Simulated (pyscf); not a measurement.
Optimised with ωB97X-D3(BJ)/def2-SVP in PySCF. MP2 and CC: frozen core, UHF for open shells. ΔMP2 is the change of the MP2 total energy from the triple- to the quadruple-zeta basis.

### Question
Estimate the classical barrier height and the reaction energy of F–SiH₂• + water (H₂O) → HO–SiH₂–F + H atom (H•) at CCSD(T)/def2-TZVPP + ΔMP2(QZVPP). The step runs on the doublet surface, breaks H–O and forms O–Si; take the separated reactants as zero.

### Answer
ΔE‡ = 89.7 kJ/mol, ΔE = -48.8 kJ/mol. Zero-point energy shifts the barrier by -12.4 kJ/mol. It is a substitution at O, with an imaginary mode of 1852i cm⁻¹. This is the saddle that the search found; another between the same sides may lie lower. The angle at the attacked O is 137°. The CCSD(T) − MP2 part came from the unnamed code, without density fitting, on the same reference.
